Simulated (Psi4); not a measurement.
**[SiPH4]− (SMILES [SiH2-]P) at CCSD(T)/jun-cc-pVDZ (sweep point 2)**

What is the vertical ionisation energy of [SiPH4]− at CCSD(T)/jun-cc-pVDZ (sweep point 2)? 

Program for the calculation: Psi4 1.11.

## Step 1: The system as given

[SiPH4]−: 6 atoms, total charge -1, spin state singlet. SMILES: `[SiH2-]P`. The coordinates come from a GFN2-xTB relaxation. This is one conformer, not always the lowest.

Bond lengths: Si1–P2 2.225 Å, Si1–H3 1.503 Å, Si1–H4 1.503 Å, P2–H5 1.375 Å, P2–H6 1.375 Å. Angles: Si1–P2–H5 94.0°, Si1–P2–H6 94.1°, P2–Si1–H3 96.4°, P2–Si1–H4 96.5°, H5–P2–H6 91.3°, H3–Si1–H4 96.7°.

## Step 2: The energy at CCSD(T)/jun-cc-pVDZ (sweep point 2)

Input file calc.inp:

```
memory 1.6 GB

molecule {
  -1 1
  Si     0.357650    -1.019850    -0.132620
  P     -0.355230     1.071380     0.132600
  H     -0.387090    -1.600590     1.036860
  H     -0.642080    -1.408110    -1.185860
  H      0.407400     1.565440    -0.899820
  H      0.619350     1.391730     1.048840
  units angstrom
  symmetry c1
}

set puream true
set scf_type pk
set num_frozen_docc 10

e_tot, wfn = energy("ccsd(t)/jun-cc-pVDZ", return_wfn=True)
print_variables()
```

Command:

```sh
psi4 calc.inp calc.out -n 1
```

calc.out:

```text
[...]
  Running in c1 symmetry.
[...]
  Nuclear repulsion =   83.574544087149334
[...]
  Multiplicity = 1
[...]
  Nalpha       = 17
  Nbeta        = 17
[...]
    Number of basis functions: 64
[...]
   @RHF iter   1:  -631.89294270378605   -4.10695e-01   4.05962e-03 DIIS/ADIIS
[...]
   @RHF iter  11:  -631.96853806124454   -6.48015e-12   7.58872e-09 DIIS
[...]
    Orbital Energies [Eh]
    ---------------------
    Doubly Occupied:
       1A    -79.742835     2A    -68.543404     3A     -7.289739
       4A     -5.892322     5A     -5.184140     6A     -5.183310
       7A     -5.182032     8A     -3.997177     9A     -3.996667
      10A     -3.995310    11A     -0.678447    12A     -0.463440
      13A     -0.353433    14A     -0.245868    15A     -0.244027
      16A     -0.198142    17A     -0.064572
[...]
  @RHF Final Energy:  -631.96853806124454
   => Energetics <=
    Nuclear Repulsion Energy =             83.5745440871493344
    One-Electron Energy =               -1048.5764371486031905
    Two-Electron Energy =                 333.0333550002093261
    Total Energy =                       -631.9685380612445442
[...]
 Multipole Moments:
 ------------------------------------------------------------------------------------
     Multipole            Electronic (a.u.)      Nuclear  (a.u.)        Total (a.u.)
 ------------------------------------------------------------------------------------
 L = 1.  Multiply by 2.5417464519 to convert [e a0] to [Debye]
 Dipole X            :         -0.7849800            0.3776105           -0.4073695
 Dipole Y            :          2.4938214           -1.2645816            1.2292398
 Dipole Z            :          0.2986282           -0.1428416            0.1557865
 Magnitude           :                                                    1.3043197
[...]
      * MP2 total energy                      = -632.208721774130936
[...]
      * CCSD total energy                     = -632.252556914073011
[...]
      * CCSD(T) total energy                  = -632.260970841008998
[...]
```

Run time: 9.9 s. Hardware: 1 thread of Intel Xeon at 2.60GHz (Ice Lake), shared host; peak memory 0.3 GiB.

## Step 3: Doublet neutral SiPH4 at the same level

Input file h4psi.in:

```
memory 1600 MB

molecule molecule1 {
  0 2
  Si     0.357650    -1.019850    -0.132620
  P     -0.355230     1.071380     0.132600
  H     -0.387090    -1.600590     1.036860
  H     -0.642080    -1.408110    -1.185860
  H      0.407400     1.565440    -0.899820
  H      0.619350     1.391730     1.048840
  symmetry c1
}

set globals {
  basis jun-cc-pVDZ
  reference uhf
  puream true
  scf_type pk
  num_frozen_docc 10
  maxiter 150
}

e = energy('ccsd(t)')
```

Command:

```sh
psi4 -i h4psi.in -o h4psi.out -n 1
```

h4psi.out:

```text
[...]
  Running in c1 symmetry.
[...]
  Nuclear repulsion =   83.574544087149334
[...]
  Multiplicity = 2
[...]
  Nalpha       = 17
  Nbeta        = 16
[...]
    Number of basis functions: 64
[...]
   @UHF iter   1:  -631.89291373948981   -4.10666e-01   2.86960e-03 DIIS/ADIIS
[...]
   @UHF iter  15:  -631.94117471695404   -8.75389e-12   9.01414e-09 DIIS
[...]
   @S^2 Observed:                7.602235945E-01
[...]
    Orbital Energies [Eh]
    ---------------------
    Alpha Occupied:
       1A    -79.938950     2A    -68.797902     3A     -7.485399
       4A     -6.147917     5A     -5.380078     6A     -5.378767
       7A     -5.377730     8A     -4.258226     9A     -4.249975
      10A     -4.249925    11A     -0.876138    12A     -0.697113
      13A     -0.540044    14A     -0.461155    15A     -0.447084
      16A     -0.418726    17A     -0.342410
    Alpha Virtual:
      18A      0.045475    19A      0.065003    20A      0.067025
      21A      0.075880    22A      0.098325    23A      0.105367
      24A      0.118130    25A      0.148826    26A      0.150298
[...]
  @UHF Final Energy:  -631.94117471695404
   => Energetics <=
    Nuclear Repulsion Energy =             83.5745440871493344
    One-Electron Energy =               -1041.4532502966576430
    Two-Electron Energy =                 325.9375314925542853
    Total Energy =                       -631.9411747169540376
  UHF NO Occupations:
  HONO-2 :   15  A 1.9994877
  HONO-1 :   16  A 1.9956233
[...]
 Multipole Moments:
 ------------------------------------------------------------------------------------
     Multipole            Electronic (a.u.)      Nuclear  (a.u.)        Total (a.u.)
 ------------------------------------------------------------------------------------
 L = 1.  Multiply by 2.5417464519 to convert [e a0] to [Debye]
 Dipole X            :          0.2313075            0.3776105            0.6089180
 Dipole Y            :          1.2341612           -1.2645816           -0.0304204
 Dipole Z            :          0.0713816           -0.1428416           -0.0714600
 Magnitude           :                                                    0.6138510
[...]
      * MP2 total energy                      = -632.156555262567849
[...]
      * CCSD total energy                     = -632.199765542397927
[...]
      * CCSD(T) total energy                     = -632.207506889182923
[...]
```

Run time: 15 s. Hardware: 1 thread of Intel Xeon at 2.60GHz (Ice Lake), shared host; peak memory 0.32 GiB.

## Step 4: Outcome

Level: CCSD(T)/jun-cc-pVDZ (sweep point 2), 10 core orbitals frozen.

| quantity | value |
| --- | --- |
| singlet [SiPH4]−: total energy | -632.26097 Eh |
| singlet [SiPH4]−: HOMO energy (Hartree–Fock orbitals) | -1.76 eV |
| singlet [SiPH4]−: LUMO energy (Hartree–Fock orbitals) | 4.53 eV |
| singlet [SiPH4]−: HOMO–LUMO gap (to an unbound level, set by the basis) | 6.29 eV |
| singlet [SiPH4]−: correlation energy (10 core orbitals frozen) | -292.4 mEh |
| singlet [SiPH4]−: (T) correction | -8.41 mEh |
| singlet [SiPH4]−: T1 diagnostic | 0.012 |
| doublet neutral SiPH4: total energy | -632.20751 Eh |
| doublet neutral SiPH4: HOMO energy (Hartree–Fock orbitals) (highest over α and β) | -9.32 eV |
| doublet neutral SiPH4: LUMO energy (Hartree–Fock orbitals) (lowest over α and β) | -0.01 eV |
| doublet neutral SiPH4: correlation energy (10 core orbitals frozen) | -266.3 mEh |
| doublet neutral SiPH4: (T) correction | -7.74 mEh |
| doublet neutral SiPH4: ⟨S²⟩ of the reference determinant | 0.760 |
| doublet neutral SiPH4: T1 diagnostic | 0.025 |
| vertical detachment energy (to the doublet neutral) | 1.455 eV |

Removing an electron at fixed nuclei costs 1.45 eV (140 kJ/mol). The triples (singlet [SiPH4]−) make up 2.9 % of the correlation energy. The triples (doublet neutral SiPH4) make up 2.9 % of the correlation energy.
